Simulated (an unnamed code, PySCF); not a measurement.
Species: CH13NSi4 (charge 0, singlet). 
Coordinates optimised at B3LYP-D3(BJ)/def2-TZVP (unnamed code):
```
Si
N 1 1.7448
H 2 1.0125 1 114.61
Si 2 1.7279 3 114.86 1 -171.86
H 4 1.4798 2 107.98 3 -158.45
H 4 1.4825 5 110.12 2 -119.34
H 4 1.4851 5 107.89 6 -117.26
C 1 1.8824 2 110.60 3 61.67
H 8 1.0918 1 110.68 2 60.79
H 8 1.0922 9 108.40 1 -121.83
H 8 1.0926 9 108.07 10 -116.58
Si 1 2.3491 2 110.12 3 -177.02
H 12 1.4832 1 111.76 2 55.29
H 12 1.4839 13 108.79 5 58.83
H 12 1.4858 13 108.20 14 117.28
Si 1 2.3520 2 109.38 3 -58.32
H 16 1.4846 1 110.83 2 -64.70
H 16 1.4857 17 108.31 1 123.05
H 16 1.4883 17 107.82 18 116.47
```
Charge 0, spin multiplicity 1.


Wanted: enthalpy of formation at 298 K (from the atomisation energy, B3LYP-D3(BJ)/def2-TZVP harmonic zero-point and thermal terms from PySCF, and the atoms' enthalpies of formation in the G2/97 table, which holds older values for B and Si; no spin-orbit terms, and no core term in the frozen-core levels), in kcal/mol. Correlated levels leave the core frozen unless marked. UHF or UKS for open shells. No spin-orbit coupling. No relativistic terms. The coupled-cluster limit lacks core correlation, which all-electron functionals hold. CBS(X,Y): correlation extrapolated as X^-3; Hartree-Fock from the larger set. [CCSD(T)-MP2]/basis is that difference in the basis named.

| level | program | enthalpy of formation at 298 K (kcal/mol) |
|---|---|---|
| r2SCAN/def2-TZVPD | unnamed code | -7.3 |
| PBE0-D3(BJ)/def2-TZVP | unnamed code + dftd3 | -2.0 |
| CAM-B3LYP/def2-TZVPD | unnamed code | -8.5 |
| LC-wPBE-D3(BJ)/def2-TZVPD | unnamed code + dftd3 | -10.3 |
| B2PLYP-D3(BJ)/def2-TZVPD | unnamed code + dftd3 | 2.0 |
| MP2/cc-pV(T+d)Z | unnamed code | 29.9 |
| RI-MP2/aug-cc-pV(Q+d)Z | unnamed code | 0.4 |
| RI-MP2/cc-pV(T+d)Z | unnamed code | 30.2 |
| SCS-MP2/STO-3G | unnamed code | -176.4 |
| SCS-MP2/aug-cc-pV(D+d)Z | unnamed code | 82.3 |
| CCSD/6-31G | unnamed code | 289.5 |
| CCSD(T)/6-31G | unnamed code | 283.4 |
| RI-MP2/CBS(aug-cc-pV(T+d)Z,aug-cc-pV(Q+d)Z)+[CCSD(T)-MP2]/aug-cc-pV(D+d)Z | unnamed code | -16.2 |
| RI-MP2/CBS(cc-pV(T+d)Z,cc-pV(Q+d)Z)+[CCSD(T)-MP2]/cc-pV(T+d)Z | unnamed code | -18.0 |
| RI-MP2/CBS(aug-cc-pV(T+d)Z,aug-cc-pV(Q+d)Z)+[CCSD(T)-MP2]/aug-cc-pV(T+d)Z | unnamed code | -18.6 |
